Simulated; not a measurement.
A run for the program: R-B3LYP/def2-TZVPPD on CH6Si (SMILES C[SiH3]). Files ending in .json are basis or fitting sets from the Basis Set Exchange.

Input:
```yaml
crystal:
  periodic: [false, false, false]
  atoms:
    - {symbol: C, position_ang: [-1.20135209, 0.51991666, 2.65561657]}
    - {symbol: Si, position_ang: [0.29640330, -0.53795427, 3.01895708]}
    - {symbol: H, position_ang: [-0.90476012, 1.52910425, 2.36631493]}
    - {symbol: H, position_ang: [-1.84173093, 0.59050117, 3.53665262]}
    - {symbol: H, position_ang: [-1.78827683, 0.09704870, 1.83900751]}
    - {symbol: H, position_ang: [1.17026270, -0.63095598, 1.80877748]}
    - {symbol: H, position_ang: [-0.07818112, -1.92562533, 3.37320441]}
    - {symbol: H, position_ang: [1.13238887, 0.03693578, 4.09693555]}
basis:
  gaussian:
    orbitals: def2-TZVPPD.json
hamiltonian:
  xc: {name: B3LYP}
scf: {lower_state_search: off}
```

The head of its log:

```
Functional definition: B3LYP
[...]
these checks for a lower state are left out or cut short: stability, starts, cluster_reference, orbital_swaps, neighbouring_geometries, increment
integrals: 0.07 GiB planned
843 factors; their error is unknown
mean field: 0.76 GiB planned
mean field evaluation 1: about -9008.0941 eV, gradient 5.2e1 eV
mean field evaluation 2: about -9004.3751 eV, gradient 5.9e1 eV
```

**Question.** Give the final energy of this run.

**Answer.** -331.2620 hartree.
